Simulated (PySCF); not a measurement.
**One shape, several levels: PH3S (SMILES [PH3]=S)**

Aim: a comparison of 3 runs (SVWN5/STO-6G, BCCD(T)/STO-6G, NEVPT2(2,2)/STO-6G) of PH3S. Input form: a Python script.

The results are computed with PySCF 2.14.0.

11 further runs of the same task are left out: 2 that didn't finish, 9 set aside as unsound or not needed.

## Step 1: The system as given

PH3S has 5 atoms, charge 0, and is taken as a singlet. As SMILES, `[PH3]=S`. Geometry: relaxed at GFN2-xTB.

Bond lengths: P1–S2 1.914 Å, P1–H3 1.394 Å, P1–H4 1.394 Å, P1–H5 1.394 Å. Angles: S2–P1–H3 118.2°, S2–P1–H4 118.2°, S2–P1–H5 118.2°, H3–P1–H4 99.6°, H3–P1–H5 99.4°, H4–P1–H5 99.4°.

## Step 2: The energy at SVWN5/STO-6G (run 1)

start.xyz reads:

```xyz
5

P      0.007920    -0.006600     0.007660
S      1.261690    -0.941140     1.111260
H     -1.166840     0.461930     0.594540
H     -0.532470    -0.676580    -1.089190
H      0.429710     1.162380    -0.624270
```

run.py reads:

```python
from pyscf import gto, dft

system = gto.Mole()
system.atom = 'start.xyz'
system.spin = 0
system.verbose = 3
system.max_memory = 1860
system.basis = 'sto-6g'
system.build()

ks = dft.RKS(system)
ks.xc = 'svwn'
ks.conv_tol = 1e-10
ks.grids.level = 5
ks.kernel()
if not ks.converged:
    ks = ks.newton().run(ks.mo_coeff, ks.mo_occ)

e_tot = ks.e_tot
print('E = %.10f Eh' % e_tot)
```

Launch:

```bash
OMP_NUM_THREADS=1 python run.py
```

The log of the run:

```text
converged SCF energy = -735.882013094597
E = -735.8820130946 Eh
```

Wall time 5.1 s (1 thread of Intel Xeon Platinum 8259CL at 2.50GHz (Skylake/Cascade Lake), shared host); peak memory 0.14 GiB.

## Step 3: A single-point energy at BCCD(T)/STO-6G (run 2)

job.py reads:

```python
from pyscf import gto, cc
from pyscf.cc.bccd import bccd_kernel_

mol = gto.M(
    atom='''
P      0.014967    -0.012472     0.014475
S      2.384249    -1.778497     2.099977
H     -2.205008     0.872921     1.123518
H     -1.006222    -1.278551    -2.058271
H      0.812034     2.196580    -1.179699
''',
    basis='sto-6g',
    unit='bohr',
    max_memory=1860,
    verbose=3,
)

mf = mol.RHF()
mf.conv_tol = 1e-10
mf.kernel()
if not mf.converged:
    mf = mf.newton().run(mf.mo_coeff, mf.mo_occ)

mycc = cc.CCSD(mf, frozen=10).run()
mycc = bccd_kernel_(mycc, diis=True)
e_t = mycc.ccsd_t()
energy = mycc.e_tot + e_t
print('E = %.10f Eh' % energy)
```

Launch:

```bash
OMP_NUM_THREADS=1 python job.py
```

The log of the run:

```text
converged SCF energy = -737.357733240805
E(CCSD) = -737.4427535464415  E_corr = -0.08502030563657943
BCCD loop starts.

[... 20 lines left out ...]
CCSD converged
[... 22 lines left out ...]
CCSD converged
[... 21 lines left out ...]
CCSD converged
[... 3 lines left out ...]
******** <class 'pyscf.cc.ccsd.CCSD'> ********
CC2 = 0
CCSD nocc = 7, nmo = 11
frozen orbitals 10
max_cycle = 50
direct = 0
conv_tol = 1e-07
conv_tol_normt = 1e-05
diis_space = 6
diis_start_cycle = 0
diis_start_energy_diff = 1e+09
Init E_corr(CCSD) = -0.0870276756401034
cycle = 1  E_corr(CCSD) = -0.0870275932727308  dE = 8.23673726e-08  norm(t1,t2) = 9.3249e-06
CCSD converged
E(CCSD) = -737.4422853312436  E_corr = -0.08702759327273077
BCC iter:    3  E:    -737.442285331244  dE:    1.874e-08  |t1|:    1.689e-06
CCSD(T) correction = -0.00233742168831267
E = -737.4446227529 Eh
```

It took 2.2 s on 1 thread of Intel Xeon Platinum 8259CL at 2.50GHz (Skylake/Cascade Lake), shared host; peak memory 0.12 GiB.

## Step 4: The energy at NEVPT2(2,2)/STO-6G (run 3)

calc.py reads:

```python
import numpy
from pyscf import gto, scf, mp, mcscf, mrpt

system = gto.M(
    atom=[
    ('P', (0.007920, -0.006600, 0.007660)),
    ('S', (1.261690, -0.941140, 1.111260)),
    ('H', (-1.166840, 0.461930, 0.594540)),
    ('H', (-0.532470, -0.676580, -1.089190)),
    ('H', (0.429710, 1.162380, -0.624270)),
],
    verbose=3,
    max_memory=1860,
    charge=0,
    spin=0,
    basis='sto-6g',
)

myscf = scf.RHF(system)
myscf.conv_tol = 1e-10
myscf.kernel()
if not myscf.converged:
    myscf = myscf.newton().run(myscf.mo_coeff, myscf.mo_occ)

pt = mp.MP2(scf.addons.convert_to_uhf(myscf)).run()
noons, natorbs = mcscf.addons.make_natural_orbitals(pt)
print('natural occupations', numpy.round(noons[:40], 4))
cas = mcscf.CASSCF(myscf, 2, 2)
cas.fix_spin_(ss=0.0)
cas.natorb = True
cas.kernel(natorbs)
e_pt2 = mrpt.NEVPT(cas).kernel()
e_final = cas.e_tot + e_pt2
print(f'total energy: {e_final:.8f} hartree')
```

Launch:

```bash
OMP_NUM_THREADS=1 python calc.py
```

The log of the run:

```text
converged SCF energy = -737.357733220814
E(UMP2) = -737.421848570883  E_corr = -0.06411535006906
E(SCS-UMP2) = -737.428257198167  E_corr = -0.0705239773526326
natural occupations [2.     2.     2.     2.     2.     2.     2.     1.9999 1.9999 1.9999
 1.9983 1.993  1.9929 1.9929 1.9864 1.9864 1.9831 0.0184 0.0184 0.0184
 0.0122]
CASSCF energy = -737.366948760650
CASCI E = -737.366948760650  E(CI) = -1.21315392116401  S^2 = 0.0000000
Sr    (-1)',   E = -0.00000000004613
Si    (+1)',   E = -0.00000000010225
Sijrs (0)  ,   E = -0.03714805470022
Sijr  (+1) ,   E = -0.00296069494560
Srsi  (-1) ,   E = -0.00236683419708
Srs   (-2) ,   E = -0.00073820704718
Sij   (+2) ,   E = -0.00211037809111
Sir   (0)' ,   E = -0.01125174486682
Nevpt2 Energy = -0.056575913996375
total energy: -737.42352467 hartree
```

It took 1.9 s on 1 thread of Intel Xeon Platinum 8259CL at 2.50GHz (Skylake/Cascade Lake), shared host; peak memory 0.12 GiB.

## Step 5: All runs side by side

```csv
run,level,integration grid,frozen core orbitals,energy (Eh),dipole moment (D) of the reference,HOMO energy (eV),LUMO energy (eV),wall time
1,SVWN5/STO-6G,5,–,-735.882013,3.49,-0.58,5.34,5.1 s
2,BCCD(T)/STO-6G,–,10,-737.444623,–,–,–,2.2 s
3,"NEVPT2(2,2)/STO-6G",–,–,-737.423525,4.41,-4.65,11.78,1.9 s
```

## Step 6: What came out

| quantity | value |
| --- | --- |
| run 3: total energy | -737.42352 Eh |
| run 3: dipole moment (Hartree–Fock density) | 4.41 D |
| run 3: HOMO energy (Hartree–Fock orbitals) | -4.65 eV |
| run 3: LUMO energy (Hartree–Fock orbitals) | 11.78 eV |
| run 3: HOMO–LUMO gap (Hartree–Fock orbitals) | 16.43 eV |

**Reading.** In runs 1, 2, 3 the basis is minimal, so the values are rough. All runs together took 9.3 s, the longest 5.1 s.
